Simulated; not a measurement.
N (P4₂/mnm, No. 136, 4 atoms in the cell; start mp-570747; another form than the element's usual one)

The numbers are results of PBE0-D3(BJ) (plane waves, PAW), not measurements.

Cell: relaxed with PBE-D3(BJ): a = b = 4.0850 Å, c = 5.3465 Å, α = β = γ = 90.00°.

For N (P4₂/mnm, No. 136, 4 atoms in the cell; start mp-570747; another form than the element's usual one), a crystal of N₂ molecules, the lattice energy comes out as 10 kJ per mole of N₂ (positive means bound, against the relaxed free molecule).

Static lattice: no zero-point or thermal effects.

A start named mp-… is a Materials Project structure, which need not be a measured phase.
